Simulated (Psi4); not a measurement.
# SiHF (SMILES F[SiH]) at r2SCAN/def2-TZVPPD

Aim: the vertical electron affinity of SiHF at r2SCAN/def2-TZVPPD, from 2 runs. 

The calculation is run with Psi4 1.11.

2 further runs of the same task are left out: 2 set aside as unsound or not needed.

**1. The molecule**

SiHF has 3 atoms, charge 0, and is taken as a singlet. SMILES: `F[SiH]`. The coordinates come from a PBE0-D4/def2-TZVP relaxation.

Bond lengths: F1–Si2 1.612 Å, Si2–H3 1.541 Å. Angles: F1–Si2–H3 96.3°.

**2. Energy and forces at r2SCAN/def2-TZVPPD**

The input, job.json:

```json
{
  "schema_name": "qcschema_input",
  "schema_version": 1,
  "molecule": {
    "schema_name": "qcschema_molecule",
    "schema_version": 2,
    "symbols": ["F", "Si", "H"],
    "geometry": [-2.06017942, 0.04610932, -1.13818204, 0.35300084, 1.18939362, 0.3284344, 1.68639159, -1.35795719, 0.78480326],
    "molecular_charge": 0,
    "molecular_multiplicity": 1,
    "fix_symmetry": "c1",
    "fix_com": true,
    "fix_orientation": true
  },
  "driver": "gradient",
  "model": {
    "method": "r2scan",
    "basis": "def2-TZVPPD"
  },
  "keywords": {
    "puream": true,
    "e_convergence": 1e-09,
    "d_convergence": 1e-08,
    "scf_type": "pk",
    "dft_radial_points": 99,
    "dft_spherical_points": 590
  }
}
```

On the command line:

```console
$ psi4 --qcschema job.json -n 1 --memory 2200MB
```

stdout:

```text
[...]
  Running in c1 symmetry.
[...]
  Nuclear repulsion =   48.194575458699973
[...]
  Multiplicity = 1
[...]
  Nalpha       = 12
  Nbeta        = 12
[...]
    Number of basis functions: 105
[...]
   @RKS iter   1:  -389.84403822534949   -3.55985e-01   4.60796e-03 ADIIS/DIIS
[...]
   @RKS iter  10:  -389.91184776266101   -2.02363e-11   7.76835e-09 DIIS
[...]
    Orbital Energies [Eh]
    ---------------------
    Doubly Occupied:
       1A    -65.876802     2A    -24.494991     3A     -5.248644
       4A     -3.595436     5A     -3.589829     6A     -3.584416
       7A     -1.157896     8A     -0.510221     9A     -0.418064
      10A     -0.414772    11A     -0.376902    12A     -0.224037
[...]
  @RKS Final Energy:  -389.91184776266101
   => Energetics <=
    Nuclear Repulsion Energy =             48.1945754586999726
    One-Electron Energy =                -636.9867788072691610
    Two-Electron Energy =                 230.5428325983535558
    DFT Exchange-Correlation Energy =     -31.6624770124454464
    Empirical Dispersion Energy =           0.0000000000000000
    VV10 Nonlocal Energy =                  0.0000000000000000
    Total Energy =                       -389.9118477626610115
[...]
 Multipole Moments:
 ------------------------------------------------------------------------------------
     Multipole            Electronic (a.u.)      Nuclear  (a.u.)        Total (a.u.)
 ------------------------------------------------------------------------------------
 L = 1.  Multiply by 2.5417464519 to convert [e a0] to [Debye]
 Dipole X            :         12.2035903          -11.9132114            0.2903789
 Dipole Y            :        -15.6775925           15.7085374            0.0309448
 Dipole Z            :          5.0253585           -4.8607535            0.1646050
 Magnitude           :                                                    0.3352197
[...]
  -Total Gradient:
     Atom            X                  Y                   Z
    ------   -----------------  -----------------  -----------------
       1        0.001369644631     0.000623315190     0.000829558608
       2       -0.001157865943    -0.000315630237    -0.000677761702
       3        0.000009405113    -0.000070203159    -0.000002595987
[...]
```

The result, in JSON:

```text
{
 "driver": "gradient",
 "model": {
  "method": "r2scan",
  "basis": "def2-TZVPPD"
 },
 "success": true,
 "return_result": [0.0013696446312609634, 0.0006233151897747924, 0.0008295586076424721, -0.001157865942785663, -0.0003156302368389763, -0.0006777617024775612, 9.40511308721026e-06, -7.02031593087793e-05, -2.595986796020966e-06],
 "properties": {
  "calcinfo_nbasis": 105,
  "calcinfo_nmo": 105,
  "calcinfo_nalpha": 12,
  "calcinfo_nbeta": 12,
  "calcinfo_natom": 3,
  "nuclear_repulsion_energy": 48.19457545869997,
  "return_energy": -389.911847762661,
  "return_gradient": [0.0013696446312609634, 0.0006233151897747924, 0.0008295586076424721, -0.001157865942785663, -0.0003156302368389763, -0.0006777617024775612, 9.40511308721026e-06, -7.02031593087793e-05, -2.595986796020966e-06],
  "scf_one_electron_energy": -636.9867788072692,
  "scf_two_electron_energy": 230.54283259835356,
  "scf_xc_energy": -31.662477012445446,
  "scf_dipole_moment": [0.2903788770553195, 0.030944838345428494, 0.1646049565104315],
  "scf_total_energy": -389.911847762661,
  "scf_total_gradient": [0.0013696446312609634, 0.0006233151897747924, 0.0008295586076424721, -0.001157865942785663, -0.0003156302368389763, -0.0006777617024775612, 9.40511308721026e-06, -7.02031593087793e-05, -2.595986796020966e-06],
  "scf_iterations": 10
 }
}
```

Wall time 52 s (1 thread of Intel Xeon Platinum 8175M at 2.50GHz (Skylake/Cascade Lake), shared host); peak memory 1 GiB.

**3. The doublet anion**

The input, job.py:

```python
import psi4

psi4.set_memory(2200000000)
psi4.set_num_threads(1)
psi4.set_output_file('run.log', False)

geom = psi4.geometry("""
-1 2
F     -2.06017942     0.04610932    -1.13818204
Si     0.35300084     1.18939362     0.32843440
H      1.68639159    -1.35795719     0.78480326
units au
symmetry c1
no_reorient
no_com
""")

options = {'basis': 'def2-TZVPPD', 'reference': 'uks', 'puream': True, 'e_convergence': 1e-09, 'd_convergence': 1e-08, 'scf_type': 'pk', 'dft_radial_points': 99, 'dft_spherical_points': 590, 'maxiter': 100}
psi4.set_options(options)

result, w = psi4.gradient('r2scan', return_wfn=True)
psi4.oeprop(w, 'LOWDIN_CHARGES', 'MAYER_INDICES', 'MULLIKEN_CHARGES', title='R2SCAN')
print('gradient / Eh bohr^-1')
print(result.np.round(6))
print(f'energy = {w.energy():.10f} Eh')
```

On the command line:

```console
$ python job.py
```

run.log:

```text
[...]
  Running in c1 symmetry.
[...]
  Nuclear repulsion =   48.194575458699973
[...]
  Multiplicity = 2
[...]
  Nalpha       = 13
  Nbeta        = 12
[...]
    Number of basis functions: 105
[...]
   @UKS iter   1:  -389.79177250678629   -3.03719e-01   5.57318e-03 DIIS/ADIIS
[...]
   @UKS iter  14:  -389.93945742006827   -3.92220e-12   2.77615e-09 DIIS
[...]
   @S^2 Observed:                7.649612904E-01
[...]
  @UKS Final Energy:  -389.93945742006827
   => Energetics <=
    Nuclear Repulsion Energy =             48.1945754586999726
    One-Electron Energy =                -643.1133409285511107
    Two-Electron Energy =                 236.8746863526005768
    DFT Exchange-Correlation Energy =     -31.8953783028177256
    Empirical Dispersion Energy =           0.0000000000000000
    VV10 Nonlocal Energy =                  0.0000000000000000
    Total Energy =                       -389.9394574200682655
[...]
 Multipole Moments:
 ------------------------------------------------------------------------------------
     Multipole            Electronic (a.u.)      Nuclear  (a.u.)        Total (a.u.)
 ------------------------------------------------------------------------------------
 L = 1.  Multiply by 2.5417464519 to convert [e a0] to [Debye]
 Dipole X            :         11.6234643          -11.9132114           -0.2897471
 Dipole Y            :        -16.8620690           15.7085374           -1.1535316
 Dipole Z            :          4.5714181           -4.8607535           -0.2893354
 Magnitude           :                                                    1.2240521
[...]
  -Total Gradient:
     Atom            X                  Y                   Z
    ------   -----------------  -----------------  -----------------
       1        0.034096060543     0.014680886789     0.020557977230
       2       -0.029781108790    -0.019950367385    -0.018749973025
       3       -0.004249576289     0.005437909625    -0.001752965750
[...]
  Mulliken Charges: (a.u.)
   Center  Symbol    Alpha    Beta     Spin     Total
       1     F     4.68094  4.65082  0.03011 -0.33176
       2    SI     7.81037  6.75824  1.05213 -0.56861
       3     H     0.50869  0.59094 -0.08225 -0.09963
   Total alpha = 13.00000, Total beta = 12.00000, Total charge = -1.00000
  Lowdin Charges: (a.u.)
   Center  Symbol    Alpha    Beta     Spin     Total
       1     F     4.88929  4.71046  0.17883 -0.59975
       2    SI     7.37975  6.65649  0.72326 -0.03624
       3     H     0.73096  0.63305  0.09790 -0.36401
[...]
```

Standard output:

```text
gradient / Eh bohr^-1
[[ 0.034096  0.014681  0.020558]
 [-0.029781 -0.01995  -0.01875 ]
 [-0.00425   0.005438 -0.001753]]
energy = -389.9394574201 Eh
```

Wall time 77 s (1 thread of Intel Xeon Platinum 8175M at 2.50GHz (Skylake/Cascade Lake), shared host); peak memory 1 GiB.

**4. Summary of results**

Level: r2SCAN/def2-TZVPPD.

| quantity | value |
| --- | --- |
| singlet SiHF: total energy | -389.91185 Eh |
| singlet SiHF: dipole moment | 0.85 D |
| singlet SiHF: HOMO energy | -6.10 eV |
| singlet SiHF: LUMO energy | -3.43 eV |
| singlet SiHF: HOMO–LUMO gap | 2.67 eV |
| singlet SiHF: largest force on an atom | 0.088 eV/Å |
| doublet anion: total energy | -389.93946 Eh |
| doublet anion: HOMO energy (highest over α and β) | 2.06 eV |
| doublet anion: LUMO energy (lowest over α and β) | 4.07 eV |
| doublet anion: ⟨S²⟩ | 0.765 |
| doublet anion: largest force on an atom | 2.182 eV/Å |
| vertical electron affinity (to the doublet anion) | 0.751 eV |

At fixed nuclei the extra electron is bound by 0.75 eV (17.3 kcal/mol). Mulliken charges (doublet anion) run from -0.57 on Si2 to -0.10 on H3; in a basis this large or diffuse they mean little. The HOMO (doublet anion) lies at positive energy, 2.06 eV, as semi-local functionals often give for anions; only total energies tell whether the electron is bound.
